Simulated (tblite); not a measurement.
C3H3N.
Numbering: `[C-:1]#[N+:2][CH:3]=[CH2:4]` (hydrogens: H5 on C3; H6, H7 on C4)
Bond orders are those of one Lewis drawing.

Computed with GFN2-xTB (tblite), gas phase: L-BFGS steps from a force-field or distance-geometry start until the largest atomic force falls under 0.01 eV/Å.

Step 3: E = -292.7761 eV
```
atom  x, y, z in Å  |  force x, y, z in eV/Å
C1      2.4541   -0.3121    0.1205   -0.657   0.274  -0.037
N2      1.3443    0.0705    0.0793    1.038  -0.345   0.063
C3      0.0628    0.4705    0.0461   -0.356   0.005  -0.008
C4     -0.9564   -0.3606   -0.1031   -0.104  -0.057  -0.009
H5     -0.1195    1.5251    0.1563    0.225   0.305   0.030
H6     -1.9534    0.0320   -0.1171   -0.171  -0.064  -0.016
H7     -0.8286   -1.4205   -0.2091    0.025  -0.119  -0.022
```

Step 4: E = -292.7825 eV
```
atom  x, y, z in Å  |  force x, y, z in eV/Å
C1      2.4539   -0.3113    0.1204   -0.039   0.060  -0.014
N2      1.3499    0.0684    0.0797    0.081  -0.034   0.030
C3      0.0603    0.4722    0.0464   -0.254  -0.192  -0.025
C4     -0.9603   -0.3637   -0.1036    0.178   0.183   0.035
H5     -0.1170    1.5299    0.1568    0.223   0.198   0.019
H6     -1.9552    0.0314   -0.1173   -0.206  -0.068  -0.019
H7     -0.8282   -1.4219   -0.2094    0.017  -0.146  -0.025
```

Step 5: E = -292.7864 eV
```
atom  x, y, z in Å  |  force x, y, z in eV/Å
C1      2.4531   -0.3098    0.1199    0.147   0.000  -0.004
N2      1.3508    0.0689    0.0809   -0.236   0.027   0.007
C3      0.0558    0.4702    0.0459    0.113   0.096   0.034
C4     -0.9602   -0.3632   -0.1032   -0.110  -0.017  -0.008
H5     -0.1086    1.5343    0.1573    0.182   0.052   0.001
H6     -1.9597    0.0285   -0.1179   -0.108  -0.094  -0.017
H7     -0.8280   -1.4239   -0.2100    0.013  -0.064  -0.013
```

Task: Estimate the geometry and energy of step 6. (The exact step hangs on the optimiser's Hessian estimate; all steps are aligned on step 5, rigid shifts and turns removed.)

Result: E = -292.7900 eV, largest force 0.298 eV/Å
```
atom  x, y, z in Å  |  force x, y, z in eV/Å
C1      2.4511   -0.3065    0.1188    0.204  -0.019   0.004
N2      1.3488    0.0708    0.0834   -0.297  -0.014  -0.020
C3      0.0528    0.4705    0.0455    0.127   0.098   0.050
C4     -0.9640   -0.3641   -0.1028   -0.031   0.013  -0.010
H5     -0.0915    1.5386    0.1580    0.072   0.003  -0.009
H6     -1.9660    0.0216   -0.1190   -0.086  -0.074  -0.016
H7     -0.8279   -1.4259   -0.2110    0.012  -0.007   0.000
```

The energy changes by -0.0036 eV. The first-order estimate −F·Δx gives -0.0052 eV and the mean of the old and new forces, exact on a quadratic surface, -0.0036 eV. The step makes an angle of 55° with the force vector and moves no atom by more than 0.018 Å.

What follows is the cost of the whole relaxation. Hardware: one thread of an Arm Neoverse V1, on a shared host. Cost: under 0.1 s of wall time.
